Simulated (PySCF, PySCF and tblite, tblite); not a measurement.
# C4H5Cl: a path driven as rotation about a bond, and NMR exchange

How fast is rotation about a bond in C4H5Cl (`C=CC(=C)Cl`), and when do the exchanging lines merge?

Programs: PySCF 2.14.0 with density-fitted response routines of our own, and tblite 0.8.0. All values are computed, except where a source is named. Atoms count from 0 throughout.

## Step 1: The starting structure

10 atoms, charge 0, multiplicity 1; geometry from: force field or distance geometry start.

Bonds of the start (Å): C0–C1 1.35, C0–H5 1.08, C0–H6 1.08, C1–C2 1.43, C1–H7 1.08, C2–C3 1.35, C2–Cl4 1.73, C3–H8 1.07, C3–H9 1.09.

## Step 2: GFN2-xTB relaxation, start minimum

Job settings and geometry (Å):

```
{"job": {"xc": "GFN2-xTB", "basis": "xTB", "kind": "relax"}, "charge": 0, "multiplicity": 1}
C      1.791000    -0.380900     0.303100
C      0.486100    -0.528000    -0.029200
C     -0.517100     0.496400    -0.066400
C     -1.794000     0.234400    -0.417200
Cl    -0.119100     2.139000     0.321900
H      2.206800     0.580900     0.569800
H      2.453900    -1.228700     0.302800
H      0.164500    -1.533300    -0.269600
H     -2.542900     1.003300    -0.442400
H     -2.120200    -0.778600    -0.656200
```

Command:

```
OMP_NUM_THREADS=1 python ens_run.py task.json out
```

One launch serves the whole session.

What it wrote:

```text
step      E/eV     max force
  0    -424.54767    1.956
  1    -424.57480    1.351
  2    -424.59451    0.270
  3    -424.59748    0.255
  4    -424.60231    0.191
  5    -424.60448    0.155
  6    -424.60668    0.148
  7    -424.60804    0.150
  8    -424.60930    0.112
  9    -424.61026    0.111
 10    -424.61103    0.089
 11    -424.61170    0.096
 12    -424.61230    0.093
 13    -424.61275    0.055
 14    -424.61304    0.051
 15    -424.61323    0.044
 16    -424.61339    0.044
 17    -424.61351    0.032
 18    -424.61361    0.033
 19    -424.61372    0.037
 20    -424.61384    0.037
 21    -424.61393    0.030
 22    -424.61399    0.023
 23    -424.61402    0.015
 24    -424.61406    0.021
 25    -424.61409    0.018
 26    -424.61410    0.009
 27    -424.61411    0.007
 28    -424.61412    0.008
 29    -424.61412    0.007
 30    -424.61412    0.004
 31    -424.61412    0.002
```

The energy fell by 0.066 eV, and the atoms moved 0.05 Å (root mean square).

## Step 3: Relaxed scan, rotation

Job settings and geometry (Å):

```
{"job": {"xc": "GFN2-xTB", "basis": "xTB", "coordinate": [["t", [0, 1, 2, 3], 0.25], ["t", [0, 1, 2, 4], 0.25], ["t", [7, 1, 2, 3], 0.25], ["t", [7, 1, 2, 4], 0.25]], "kind": "drive"}, "charge": 0, "multiplicity": 1}
C      1.769195    -0.364393     0.300907
C      0.497472    -0.559143    -0.024289
C     -0.528900     0.465668    -0.075918
C     -1.795898     0.234838    -0.407981
Cl    -0.040392     2.081727     0.325306
H      2.145962     0.610432     0.560158
H      2.475439    -1.175834     0.317546
H      0.141210    -1.547717    -0.281574
H     -2.532278     1.017362    -0.436853
H     -2.122927    -0.758287    -0.660854
```

What it wrote:

```text
point  coordinate     E/eV
  0    104.700     -424.60101
  1    119.500     -424.56513
  2    134.400     -424.51459
  3    149.500     -424.46508
  4    164.800     -424.43389
  5    180.000     -424.43110
  6    195.200     -424.45351
  7    210.300     -424.49114
  8    225.200     -424.52835
  9    240.000     -424.55089
 10    254.900     -424.55571
 11    269.900     -424.55478
```

The highest point is number 5, 3.9 kcal/mol above the first.

## Step 4: Nudged elastic band, leg 1

Changed since step 3:

```diff
@@ -1,2 +1,2 @@
-{"job": {"xc": "GFN2-xTB", "basis": "xTB", "coordinate": [["t", [0, 1, 2, 3], 0.25], ["t", [0, 1, 2, 4], 0.25], ["t", [7, 1, 2, 3], 0.25], ["t", [7, 1, 2, 4], 0.25]], "kind": "drive"}, "charge": 0, "multiplicity": 1}
+{"job": {"xc": "GFN2-xTB", "basis": "xTB", "kind": "neb"}, "charge": 0, "multiplicity": 1}
 C      1.769195    -0.364393     0.300907
```

What it wrote:

```text
image   E - E0 / eV
  0       0.0000
  1       0.0599
  2       0.1642
  3       0.1757
  4       0.1000
  5       0.0586
  6       0.0582
```

The highest point is number 3, 4.1 kcal/mol above the first.

## Step 5: Saddle search, leg 1

Job settings and geometry (Å):

```
{"job": {"xc": "GFN2-xTB", "basis": "xTB", "kind": "saddle"}, "charge": 0, "multiplicity": 1}
C      1.480555    -0.578633     0.609925
C      0.680871    -0.376329    -0.421976
C     -0.475620     0.531675    -0.388438
C     -1.689759     0.247843     0.044518
Cl    -0.114296     2.115055    -1.023492
H      1.311507    -0.097645     1.558703
H      2.338001    -1.225887     0.543296
H      0.869567    -0.853536    -1.375773
H     -2.487015     0.969127     0.025317
H     -1.913810    -0.731671     0.427920
```

What it wrote:

```text
step      E/eV     max force
  0    -424.43842   0.0423
  1    -424.43177   0.0808
  2    -424.43595   0.0286
  3    -424.43226   0.0429
  4    -424.42981   0.0514
  5    -424.42893   0.0596
  6    -424.42910   0.0000
lowest wavenumbers (cm-1): -104.9 220.9 256.2 346.3 555.4 587.3
```

Point group C1; 1 imaginary mode, 105i cm⁻¹, carried by C0, H5, H7, C1. Steps downhill from it reached both ends.

## Step 6: DFT refinement, start: PBE0-D3(BJ)/def2-SVP

Job settings and geometry (Å):

```
{"job": {"xc": "PBE0", "basis": "def2-SVP", "kind": "refine"}, "charge": 0, "multiplicity": 1}
C      1.769195    -0.364393     0.300907
C      0.497472    -0.559143    -0.024289
C     -0.528900     0.465668    -0.075918
C     -1.795898     0.234838    -0.407981
Cl    -0.040392     2.081727     0.325306
H      2.145962     0.610432     0.560158
H      2.475439    -1.175834     0.317546
H      0.141210    -1.547717    -0.281574
H     -2.532278     1.017362    -0.436853
H     -2.122927    -0.758287    -0.660854
```

What it wrote:

```text
step      E/eV     max force
  0    -16734.89447   0.6395
  1    -16734.92837   0.0853
  2    -16734.92857   0.0058
```

Wall time 11 s (1 thread of Arm Neoverse V2, shared host); peak memory 0.5 GiB.

Gain 0.034 eV; displacement 0.02 Å root mean square.

DFT refinement, saddle of leg 1: PBE0-D3(BJ)/def2-SVP:

Job settings and geometry (Å):

```
{"job": {"xc": "PBE0", "basis": "def2-SVP", "kind": "refine"}, "charge": 0, "multiplicity": 1}
C      1.528657    -0.534596     0.590381
C      0.653104    -0.410866    -0.390811
C     -0.479376     0.528885    -0.354376
C     -1.719412     0.235238    -0.009451
Cl    -0.052277     2.147084    -0.840715
H      1.450169     0.048351     1.492971
H      2.354025    -1.222991     0.530722
H      0.745201    -0.993352    -1.299052
H     -2.505421     0.968699    -0.008636
H     -1.974670    -0.766453     0.288967
```

What it wrote:

```text
step      E/eV     max force
  0    -16734.58380   0.6317
  1    -16734.61820   0.1145
  2    -16734.61864   0.0210
  3    -16734.61863   0.0118
```

It took 15 s on 1 thread of Arm Neoverse V2, shared host; peak memory 0.51 GiB.

Relaxing gained 0.035 eV and moved the atoms by 0.06 Å on average (rms).

**DFT refinement, end: PBE0-D3(BJ)/def2-SVP**

Job settings and geometry (Å):

```
{"job": {"xc": "PBE0", "basis": "def2-SVP", "kind": "refine"}, "charge": 0, "multiplicity": 1}
C      1.215374    -0.945588     0.464138
C      0.891305     0.025504    -0.380359
C     -0.446504     0.572088    -0.555119
C     -1.478658     0.441749     0.270417
Cl    -0.639153     1.499577    -2.015897
H      0.490142    -1.425225     1.098295
H      2.228373    -1.299680     0.542721
H      1.648500     0.458711    -1.019456
H     -2.435592     0.883245     0.059469
H     -1.383030    -0.107275     1.189391
```

What it wrote:

```text
step      E/eV     max force
  0    -16734.73868   0.6542
  1    -16734.78033   0.1171
  2    -16734.78368   0.2655
  3    -16734.78598   0.0860
  4    -16734.78902   0.0508
  5    -16734.78948   0.0775
  6    -16734.78969   0.0351
  7    -16734.78976   0.0150
```

Run time: 29 s. Hardware: 1 thread of Arm Neoverse V2, shared host; peak memory 0.52 GiB.

The energy fell by 0.051 eV, and the atoms moved 0.18 Å (root mean square).

## Step 7: Shieldings, start: PBE0/pcSseg-1

Job settings and geometry (Å):

```
{"job": {"kind": "nmr", "xc": "PBE0", "basis": "pcSseg-1", "pop": false}, "charge": 0, "multiplicity": 1}
C      1.782965    -0.368260     0.303122
C      0.499426    -0.553372    -0.022510
C     -0.533915     0.476561    -0.075233
C     -1.808551     0.236773    -0.410650
Cl    -0.047360     2.098998     0.327257
H      2.161824     0.622539     0.565619
H      2.483954    -1.205445     0.314141
H      0.140753    -1.554978    -0.282488
H     -2.554083     1.032138    -0.439325
H     -2.116130    -0.780301    -0.663486
```

What it wrote:

```text
coarse grid: 9072 points
cycle   1  E = -615.1499398661  dE =  5.150e-01  |g| = 3.218e-01  |ddm| = 2.926e+00
cycle   2  E = -615.1443457201  dE =  5.594e-03  |g| = 3.737e-01  |ddm| = 5.420e-01
cycle   3  E = -615.1755046570  dE = -3.116e-02  |g| = 8.567e-02  |ddm| = 3.037e-01
cycle   4  E = -615.1773350157  dE = -1.830e-03  |g| = 2.337e-02  |ddm| = 9.908e-02
cycle   5  E = -615.1774675704  dE = -1.326e-04  |g| = 6.072e-03  |ddm| = 2.749e-02
cycle   6  E = -615.1774767580  dE = -9.188e-06  |g| = 1.200e-03  |ddm| = 6.913e-03
final grid: 83440 points
cycle   7  E = -615.2072474291  dE = -2.146e-05  |g| = 5.733e-03  |ddm| = 2.070e-02
cycle   8  E = -615.2072451411  dE =  2.288e-06  |g| = 6.239e-03  |ddm| = 1.119e-02
cycle   9  E = -615.2072551408  dE = -1.000e-05  |g| = 1.544e-03  |ddm| = 7.158e-03
cycle  10  E = -615.2072556846  dE = -5.438e-07  |g| = 2.836e-04  |ddm| = 1.414e-03
cycle  11  E = -615.2072557033  dE = -1.864e-08  |g| = 4.571e-05  |ddm| = 2.576e-04
cycle  12  E = -615.2072557038  dE = -5.090e-10  |g| = 1.204e-05  |ddm| = 7.316e-05
converged SCF energy = -615.2072557038

GIAO shielding tensors (ppm)
atom      isotropic    diamagn.    paramagn.     s11        s22        s33       span
  0 C       57.176     253.895    -196.718    -52.727     57.217    167.039    219.766
  1 C       43.144     253.551    -210.407    -67.449     56.366    140.516    207.965
  2 C       32.292     255.574    -223.283    -74.389     63.966    107.297    181.686
  3 C       60.683     252.553    -191.871    -39.567     79.547    142.068    181.636
  4 Cl     742.352    1147.518    -405.166    508.592    726.232    992.232    483.640
  5 H       25.258      30.185      -4.927     22.176     23.329     30.269      8.093
  6 H       25.656      28.547      -2.891     23.739     24.749     28.481      4.742
  7 H       24.867      31.635      -6.768     22.954     23.830     27.817      4.862
  8 H       25.661      29.033      -3.372     22.730     23.599     30.654      7.924
  9 H       25.755      30.329      -4.574     22.949     24.429     29.887      6.938
```

It took 5.2 s on 1 thread of Arm Neoverse V2, shared host; peak memory 0.55 GiB.

In short: HOMO -7.07 eV, LUMO -1.26 eV; dipole 1.52 D.

## Step 8: Shieldings, saddle of leg 1: PBE0/pcSseg-1

Job settings and geometry (Å):

```
{"job": {"kind": "nmr", "xc": "PBE0", "basis": "pcSseg-1", "pop": false}, "charge": 0, "multiplicity": 1}
C      1.562901    -0.524728     0.588478
C      0.643443    -0.420822    -0.371013
C     -0.483809     0.539283    -0.335553
C     -1.746113     0.234188    -0.035599
Cl    -0.052590     2.176920    -0.763271
H      1.536245     0.115441     1.475561
H      2.377252    -1.249807     0.514383
H      0.700834    -1.064989    -1.257661
H     -2.534927     0.988334    -0.044669
H     -2.003235    -0.793820     0.229345
```

What it wrote:

```text
coarse grid: 9072 points
cycle   1  E = -615.1371591434  dE =  4.977e-01  |g| = 3.405e-01  |ddm| = 2.879e+00
cycle   2  E = -615.1222678671  dE =  1.489e-02  |g| = 4.349e-01  |ddm| = 5.720e-01
cycle   3  E = -615.1644691144  dE = -4.220e-02  |g| = 1.042e-01  |ddm| = 3.623e-01
cycle   4  E = -615.1673054636  dE = -2.836e-03  |g| = 2.327e-02  |ddm| = 1.139e-01
cycle   5  E = -615.1674211809  dE = -1.157e-04  |g| = 9.183e-03  |ddm| = 2.630e-02
cycle   6  E = -615.1674412342  dE = -2.005e-05  |g| = 2.436e-03  |ddm| = 9.154e-03
cycle   7  E = -615.1674425818  dE = -1.348e-06  |g| = 8.316e-04  |ddm| = 2.475e-03
final grid: 83440 points
cycle   8  E = -615.1973044437  dE = -2.022e-05  |g| = 6.063e-03  |ddm| = 1.924e-02
cycle   9  E = -615.1973024803  dE =  1.963e-06  |g| = 6.450e-03  |ddm| = 1.134e-02
cycle  10  E = -615.1973133946  dE = -1.091e-05  |g| = 1.291e-03  |ddm| = 6.872e-03
cycle  11  E = -615.1973137353  dE = -3.408e-07  |g| = 3.547e-04  |ddm| = 1.247e-03
cycle  12  E = -615.1973137646  dE = -2.925e-08  |g| = 8.717e-05  |ddm| = 3.285e-04
cycle  13  E = -615.1973137664  dE = -1.852e-09  |g| = 2.492e-05  |ddm| = 9.274e-05
cycle  14  E = -615.1973137666  dE = -1.379e-10  |g| = 8.152e-06  |ddm| = 2.512e-05
converged SCF energy = -615.1973137666

GIAO shielding tensors (ppm)
atom      isotropic    diamagn.    paramagn.     s11        s22        s33       span
  0 C       51.903     254.007    -202.104    -66.331     59.751    162.289    228.620
  1 C       38.910     254.298    -215.388    -82.519     54.141    145.109    227.628
  2 C       32.845     255.765    -222.920    -82.388     70.036    110.886    193.274
  3 C       62.403     252.782    -190.379    -44.511     84.661    147.058    191.570
  4 Cl     637.359    1146.572    -509.214    426.080    520.221    965.775    539.695
  5 H       25.596      30.169      -4.572     21.538     25.225     30.026      8.488
  6 H       25.587      28.740      -3.154     22.840     25.370     28.550      5.711
  7 H       24.475      29.875      -5.400     22.839     23.885     26.701      3.862
  8 H       25.623      29.099      -3.477     22.278     24.178     30.412      8.133
  9 H       25.924      30.371      -4.447     22.577     24.848     30.347      7.770
```

Run time: 8.1 s. Hardware: 1 thread of Arm Neoverse V2, shared host; peak memory 0.55 GiB.

This run: HOMO -7.37 eV, LUMO -0.71 eV; dipole 1.64 D.

Orbitals, density, ELF and potential are computed afterwards from the orbital file.

Frontier orbitals at PBE0/pcSseg-1, with the share of their density that lies nearest to each atom:

```csv
orbital,energy (eV),lies on
HOMO,-7.37,C3 32 %; Cl4 29 %; C2 20 %
LUMO,-0.71,"C0, C1 about 21 % each; C2 15 %; C3 9 %"
```

ELF in a plane through or near 6 of the atoms.

Values, 10 rows by 14 columns:
```
0.00 0.00 0.00 0.00 0.00 0.00 0.00 0.00 0.00 0.00 0.00 0.00 0.00 0.00
0.00 0.00 0.00 0.00 0.00 0.00 0.04 0.24 0.24 0.14 0.02 0.00 0.00 0.00
0.00 0.00 0.00 0.00 0.00 0.00 0.43 0.86 0.88 0.79 0.37 0.01 0.00 0.00
0.00 0.00 0.00 0.02 0.16 0.05 0.08 0.76 0.61 0.79 0.21 0.00 0.00 0.00
0.00 0.00 0.08 0.38 0.55 0.70 0.29 0.56 0.46 0.15 0.74 0.88 0.02 0.00
0.00 0.00 0.93 1.00 0.80 0.69 0.65 0.61 0.77 0.39 0.97 0.98 0.06 0.00
0.00 0.00 0.52 0.96 0.51 0.59 0.70 0.04 0.69 0.96 0.38 0.10 0.00 0.00
0.00 0.00 0.00 0.00 0.02 0.12 0.11 0.00 0.79 0.98 0.31 0.00 0.00 0.00
0.00 0.00 0.00 0.00 0.00 0.00 0.00 0.00 0.00 0.00 0.00 0.00 0.00 0.00
0.00 0.00 0.00 0.00 0.00 0.00 0.00 0.00 0.00 0.00 0.00 0.00 0.00 0.00
```
The map spans 10.6 Å across and 9.3 Å up, centred on the molecule. Atoms in the plane (x, y in Å): C0 (-1.7, 0.0), C2 (0.7, 0.4), C3 (1.7, -0.4), H6 (-2.7, -0.4), H8 (2.7, 0.0), H9 (1.6, -1.5).

On the surface of density 0.002 e/bohr³ the electrostatic potential runs from -0.67 V near Cl4 to 0.97 V near H9.

## Step 9: Shieldings, end: PBE0/pcSseg-1

Job settings and geometry (Å):

```
{"job": {"kind": "nmr", "xc": "PBE0", "basis": "pcSseg-1", "pop": false}, "charge": 0, "multiplicity": 1}
C      1.210028    -1.004742     0.402856
C      0.905059     0.071680    -0.328548
C     -0.459829     0.559608    -0.556711
C     -1.475317     0.509841     0.311346
Cl    -0.694674     1.267743    -2.134411
H      0.435010    -1.627200     0.858914
H      2.249740    -1.301728     0.558048
H      1.699601     0.644530    -0.819132
H     -2.469151     0.873717     0.047768
H     -1.309712     0.109657     1.313468
```

What it wrote:

```text
coarse grid: 9072 points
cycle   1  E = -615.1441649397  dE =  5.052e-01  |g| = 3.329e-01  |ddm| = 2.902e+00
cycle   2  E = -615.1325801686  dE =  1.158e-02  |g| = 4.129e-01  |ddm| = 5.639e-01
cycle   3  E = -615.1704293815  dE = -3.785e-02  |g| = 9.704e-02  |ddm| = 3.502e-01
cycle   4  E = -615.1729031445  dE = -2.474e-03  |g| = 2.319e-02  |ddm| = 1.122e-01
cycle   5  E = -615.1730229423  dE = -1.198e-04  |g| = 8.300e-03  |ddm| = 2.462e-02
cycle   6  E = -615.1730388359  dE = -1.589e-05  |g| = 2.169e-03  |ddm| = 8.162e-03
cycle   7  E = -615.1730398265  dE = -9.905e-07  |g| = 9.595e-04  |ddm| = 2.377e-03
final grid: 83440 points
cycle   8  E = -615.2027822032  dE = -2.144e-05  |g| = 6.144e-03  |ddm| = 2.014e-02
cycle   9  E = -615.2027803884  dE =  1.815e-06  |g| = 6.454e-03  |ddm| = 1.146e-02
cycle  10  E = -615.2027913809  dE = -1.099e-05  |g| = 1.202e-03  |ddm| = 6.854e-03
cycle  11  E = -615.2027916734  dE = -2.926e-07  |g| = 3.355e-04  |ddm| = 1.194e-03
cycle  12  E = -615.2027916996  dE = -2.616e-08  |g| = 8.742e-05  |ddm| = 3.295e-04
cycle  13  E = -615.2027917015  dE = -1.901e-09  |g| = 2.511e-05  |ddm| = 1.003e-04
cycle  14  E = -615.2027917016  dE = -1.357e-10  |g| = 8.599e-06  |ddm| = 2.412e-05
converged SCF energy = -615.2027917016

GIAO shielding tensors (ppm)
atom      isotropic    diamagn.    paramagn.     s11        s22        s33       span
  0 C       59.749     255.635    -195.885    -49.758     66.116    162.891    212.650
  1 C       38.564     253.715    -215.152    -75.781     54.450    137.022    212.803
  2 C       31.039     256.059    -225.020    -80.847     63.738    110.226    191.073
  3 C       66.017     253.431    -187.414    -36.515     82.608    151.957    188.472
  4 Cl     681.661    1146.314    -464.653    480.868    574.041    990.074    509.206
  5 H       25.481      31.459      -5.978     22.297     24.795     29.351      7.054
  6 H       25.885      28.768      -2.884     23.547     24.889     29.218      5.672
  7 H       25.065      29.743      -4.678     22.965     23.136     29.095      6.130
  8 H       25.841      28.941      -3.100     23.006     23.947     30.569      7.563
  9 H       25.481      31.213      -5.732     22.476     24.392     29.575      7.099
```

It took 5.4 s on 1 thread of Arm Neoverse V2, shared host; peak memory 0.55 GiB.

Key values: HOMO -7.14 eV, LUMO -1.25 eV; dipole 1.73 D.

## Step 10: Kinetics and line shapes

Job settings and geometry (Å):

```
{"job": {"smiles": "C=CC(=C)Cl", "charge": 0, "mult": 1, "motion": "rotation", "what": "diene or enone", "atoms": [1, 2], "drives": [{"terms": [["t", [0, 1, 2, 3], 0.25], ["t", [0, 1, 2, 4], 0.25], ["t", [7, 1, 2, 3], 0.25], ["t", [7, 1, 2, 4], 0.25]], "by": 180, "n": 12}], "study": "path", "level": {"kind": "nmr", "xc": "PBE0", "basis": "pcSseg-1"}, "fields": [100, 250, 500], "first": 1, "seed": 187, "refine": {"xc": "PBE0", "basis": "def2-SVP"}, "kind": "path"}, "charge": 0, "multiplicity": 1}
C      1.769195    -0.364393     0.300907
C      0.497472    -0.559143    -0.024289
C     -0.528900     0.465668    -0.075918
C     -1.795898     0.234838    -0.407981
Cl    -0.040392     2.081727     0.325306
H      2.145962     0.610432     0.560158
H      2.475439    -1.175834     0.317546
H      0.141210    -1.547717    -0.281574
H     -2.532278     1.017362    -0.436853
H     -2.122927    -0.758287    -0.660854
```

What it wrote:

```text
stationary points (kcal/mol above the start)
  n  kind          group   xTB      DFT    lowest mode
  0  minimum      Cs       0.00     0.00     108.7
  1  saddle       C1       4.27     6.27    -104.9
  2  minimum      C1       1.34     2.83      50.1

GFN2-xTB energies: T/K, barrier G, reaction G (kcal/mol), k forward, k back (1/s)
 150.00     4.06     1.19   7.47e+06   2.05e+08
 200.00     4.13     1.18   2.56e+08    2.5e+09
 250.00     4.21     1.17   2.19e+09   1.15e+10
 298.15     4.29     1.16   8.85e+09   3.15e+10
 350.00     4.40     1.16   2.61e+10   6.91e+10
 400.00     4.51     1.16   5.71e+10   1.23e+11
 500.00     4.76     1.17   1.73e+11   2.79e+11

PBE0-D3(BJ)/def2-SVP energies: T/K, barrier G, reaction G (kcal/mol), k forward, k back (1/s)
 150.00     6.95     3.05        475   6.64e+06
 200.00     7.01     3.04   1.82e+05    1.9e+08
 250.00     7.09     3.03   6.64e+06   1.47e+09
 298.15     7.17     3.02   6.84e+07    5.6e+09
 350.00     7.28     3.02   4.15e+08   1.59e+10
 400.00     7.39     3.02   1.52e+09   3.39e+10
 500.00     7.64     3.02   9.51e+09   9.98e+10

PBE0/pcSseg-1 + D3(BJ) energies: T/K, barrier G, reaction G (kcal/mol), k forward, k back (1/s)
 150.00     6.07     2.68   9.06e+03    3.6e+07
 200.00     6.13     2.66   1.67e+06   6.76e+08
 250.00     6.21     2.65   3.89e+07   4.05e+09
 298.15     6.30     2.65   3.02e+08   1.31e+10
 350.00     6.40     2.64   1.47e+09   3.28e+10
 400.00     6.51     2.64   4.61e+09   6.39e+10
 500.00     6.76     2.65    2.3e+10   1.66e+11
```

Barriers by level (kcal/mol; entropies in cal/(mol K)). Zero-point and thermal terms come from xTB in every row. ΔG‡ leaves symmetry out; the rate counts equivalent paths (a factor of 2); effective ΔG‡, where given, is the barrier that would give that rate by Eyring's equation alone:

```csv
level,ΔE‡,with zero-point,ΔH‡,ΔS‡,ΔG‡ (298 K),ΔE of reaction,k at 298 K (1/s),effective ΔG‡
GFN2-xTB,4.27,3.97,3.61,-2.3,4.29,1.34,8.8e+09,3.88
PBE0-D3(BJ)/def2-SVP,7.15,6.85,6.49,-2.3,7.17,3.20,6.8e+07,6.76
PBE0/pcSseg-1 + D3(BJ),6.27,5.97,5.61,-2.3,6.30,2.83,3e+08,5.88
```

Sites that the driver pairs across this motion, and where their lines would merge (no couplings; faster rotations or exchange between molecules can average them sooner):

```csv
nucleus,sites: shielding (ppm),proton frequency (MHz),spread (Hz),coalescence (K),lines at 298 K
13C,C3: 60.7; C3 (end): 66.0,500,671,not given,–
13C,C1: 43.1; C1 (end): 38.6,500,576,not given,–
13C,C0: 57.2; C0 (end): 59.7,500,324,not given,–
13C,C2: 32.3; C2 (end): 31.0,500,158,not given,–
1H,H9: 25.75; H9 (end): 25.48,500,137,not given,–
1H,H6: 25.66; H6 (end): 25.89,500,114,not given,–
1H,H5: 25.26; H5 (end): 25.48,500,112,not given,–
1H,H7: 24.87; H7 (end): 25.07,500,99,not given,–
```

A dash: the driver gave no coalescence for this row (it judged the minor form too scarce).

Rows that set an atom against itself at the end compare its shielding in the two forms.

## Step 11: What came out

| quantity | value |
| --- | --- |
| barrier (PBE0/pcSseg-1 + D3(BJ)) | ΔE‡ 6.3, ΔG‡(298 K) 6.3 kcal/mol |
| barrier (GFN2-xTB) | ΔE‡ 4.3 kcal/mol |
| rate at 298 K | 3e+08 s⁻¹ |
| end of the path | 2.8 kcal/mol from the start |

What this shows: The barrier is 6.3 kcal/mol at the DFT level (xTB: 4.3); with thermal terms and the count of paths the DFT value gives a rate of 3e+08 s⁻¹ at 298 K. An error of 1.4 kcal/mol changes that rate tenfold.
